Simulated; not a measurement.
Species: sum formula AlO₂FH₂, net charge 0, singlet state. SMILES: [OH][Al]([OH])[F]
Coordinates optimised at B3LYP-D3(BJ)/def2-TZVP:
```xyz
6

O      1.5620    -0.5789     0.2039
Al    -0.0017     0.0185    -0.0024
O     -1.4285    -0.8808    -0.0113
F     -0.1500     1.6403    -0.2164
H      1.7945    -1.4974     0.3376
H     -1.4904    -1.8289     0.1012
```
Charge 0, spin multiplicity 1.


Property: enthalpy of formation at 298 K (from the atomisation energy, B3LYP-D3(BJ)/def2-TZVP harmonic zero-point and thermal terms from the program, and the atoms' enthalpies of formation in the G2/97 table; no spin-orbit terms, and no core term in the frozen-core levels), in kcal/mol. Cores are frozen in the correlated levels unless marked. Open shells are spin-unrestricted. No spin-orbit coupling. Non-relativistic. The coupled-cluster limit lacks core correlation, which all-electron functionals hold. Basis-set limits of correlation are two-point, X^-3; Hartree-Fock from the larger set (for Q and 5 zeta extrapolated as (X+1)exp(-9√X)).

```csv
level,program,enthalpy of formation at 298 K (kcal/mol)
HF/6-31G,unnamed code,-2.3
PBE-D3(BJ)/def2-TZVPD,unnamed code + dftd3,-253.5
LC-wPBE-D4/def2-TZVPD,unnamed code + dftd4,-248.3
wB97X/def2-TZVPD,unnamed code,-245.9
MP2/cc-pV(5+d)Z,unnamed code,-279.3
SCS-MP2/STO-3G,unnamed code,-106.6
SCS-MP2/6-31G,unnamed code,-128.0
```

**Question.** Predict the CCSD(T)/CBS(cc-pV(Q+d)Z,cc-pV(5+d)Z) result.

**Answer.** -256.7 kcal/mol
